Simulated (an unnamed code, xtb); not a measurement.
Relative energy of two structures of CH5Si2+

Structure I: `[SiH2]=C[SiH2+]`, a singlet. Structure II: a singlet given by its coordinates. Both are isolated ions in the gas phase, relaxed with B3LYP-D3(BJ)/def2-SVP; the shapes shown needn't be the lowest conformers.

I (Å):

```xyz
8

C    -0.1665    0.2137   -0.5466
Si   -0.3933   -1.1110    0.5809
Si    0.2955    1.8386   -0.0739
H    -0.7829   -2.4613    0.1298
H    -0.3236    0.0132   -1.6147
H     0.4733    2.9183   -1.0644
H    -0.1930   -0.8881    2.0275
H     0.5176    2.1548    1.3520
```

II (Å):

```xyz
8

C     0.6810   -0.0475    0.5875
Si    0.0353   -0.0373   -1.1945
Si   -1.0306   -0.5039    1.1639
H    -1.5378   -0.4791   -0.4141
H    -1.8650    0.5702    1.7370
H    -1.2785   -1.9172    1.5093
H     1.0708    0.9354    0.9109
H     1.4795   -0.7940    0.7535
```

Close contacts (Å): C1–Si2 1.90, C1–Si3 1.86, Si2–Si3 2.63, C1–H7 1.11, C1–H8 1.11, Si2–H4 1.81, Si3–H4 1.66, Si3–H5 1.48, Si3–H6 1.48.

Question: Which of the two would you expect CCSD(T)/def2-TZVP electronic energies to favour?

Answer: Too close to call at this level: CCSD(T)/def2-TZVP gives E(II) − E(I) = +0.07 kcal/mol.

How the difference moves with the method:

| level | geometry | E(II) − E(I) (kcal/mol) | departure from the last row (kcal/mol) | job, with rough time for the two |
| --- | --- | --- | --- | --- |
| B3LYP-D3(BJ)/def2-SVP | B3LYP-D3(BJ)/def2-SVP | +1.34 | +1.27 | optimisation, 89 s |
| HF/def2-TZVP | B3LYP-D3(BJ)/def2-SVP | +6.01 | +5.94 | part of the CCSD(T) run |
| MP2/def2-TZVP | B3LYP-D3(BJ)/def2-SVP | +3.56 | +3.49 | part of the CCSD(T) run |
| CCSD(T)/def2-TZVP | B3LYP-D3(BJ)/def2-SVP | +0.07 |  | single point, 40 s |

The largest departure from CCSD(T)/def2-TZVP is that of HF/def2-TZVP, 5.94 kcal/mol. Levels run at GFN2-xTB geometries aren't shown.

With harmonic frequencies from B3LYP-D3(BJ)/def2-SVP (ideal gas, rigid rotor, one conformer each, 400 K, 1 atm): the zero-point term adds +0.73 kcal/mol; ΔH is +0.55 and ΔG +0.61 kcal/mol.

The correlated steps freeze 11 core orbitals. Codes used: unnamed code; the last row on 1 thread of Intel(R) Xeon(R) Processor @ 2.50GHz (Skylake/Cascade Lake) on a shared host.

Cost: 12 timed runs behind this (inputs of 8 atoms), on one thread of Intel Xeon at 2.5 GHz (Skylake/Cascade Lake). The machines were shared with other jobs. The unnamed code was a development build.
